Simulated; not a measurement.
System: H3, charge 0, doublet.
HTBH set geometry:
```
H
H 1 0.9295
H 1 0.9295 2 180.00
```
Charge 0, spin multiplicity 2.

Total energies in aug-cc-pVQZ, 3 correlated electrons, 0 frozen orbitals. Open shells are spin-unrestricted; no spin-orbit coupling. Hydrogen has no core, so all electrons are correlated. No relativity. With three electrons, CCSDT is equivalent to full CI. The UHF reference of H3 (the saddle point of H + H2, doublet) is spin-contaminated (<S^2> up to 0.04 over the pure value in the sets run).

| method | program | energy (Eh) | error against FCI (mEh) |
|---|---|---|---|
| HF | unnamed code | -1.60535 | 53.12 |
| MP2 | unnamed code | -1.64594 | 12.53 |
| CCSD | unnamed code | -1.65784 | 0.63 |
| CCSD(T) | unnamed code | -1.65835 | 0.12 |
| CCSDT | unnamed code | -1.65847 | 0.00 |
| FCI | unnamed code | -1.65847 | 0.00 |

Rough core times of the program's runs on a shared machine: CCSD(T) under 20 s, CCSDT 90 s, FCI 30 s.

The program is a code for electronic structure.
